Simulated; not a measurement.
A run for the program: R-wB97M-V/def2-TZVPPD on CH4 (SMILES C) with ghost functions, monomers drawn apart or pushed together. Files ending in .json are basis or fitting sets from the Basis Set Exchange.

Input:
```yaml
crystal:
  periodic: [false, false, false]
  atoms:
    - {symbol: C, position_ang: [0.04923857, -0.11821289, -0.08035271]}
    - {symbol: H, position_ang: [-0.18798148, 0.90473633, 0.20852291]}
    - {symbol: H, position_ang: [1.02349754, -0.39274876, 0.32162086]}
    - {symbol: H, position_ang: [-0.70970760, -0.79264067, 0.31376523]}
    - {symbol: H, position_ang: [0.07115905, -0.19236641, -1.16675698]}
basis:
  gaussian:
    orbitals: def2-TZVPPD.json
    ghost_atoms:
      - {symbol: Si, position_ang: [-0.12709016, 0.30621260, 6.68622607]}
      - {symbol: H, position_ang: [0.57900986, 1.48600701, 6.13937061]}
      - {symbol: H, position_ang: [-0.16418571, 0.39633193, 8.16378181]}
      - {symbol: H, position_ang: [0.58653495, -0.92694049, 6.28675336]}
      - {symbol: H, position_ang: [-1.51019841, 0.26990558, 6.16139539]}
hamiltonian:
  xc: {name: wB97M-V}
scf: {lower_state_search: off}
```

The head of its log:

```
Functional definition: wB97M-V
[...]
these checks for a lower state are left out or cut short: stability, starts, cluster_reference, orbital_swaps, neighbouring_geometries, increment
integrals: 0.11 GiB planned
920 factors; their error is unknown
integrals: 0.15 GiB planned
315 factors; integrals over basis functions are off by at most 3.9e-5 eV
mean field: 0.95 GiB planned
mean field evaluation 1: about -1099.4750 eV, gradient 3.4e1 eV
mean field evaluation 2: about -1100.6548 eV, gradient 2.3e1 eV
```

Problem. What total energy does the run end on?

Solution. -40.4929 hartree.
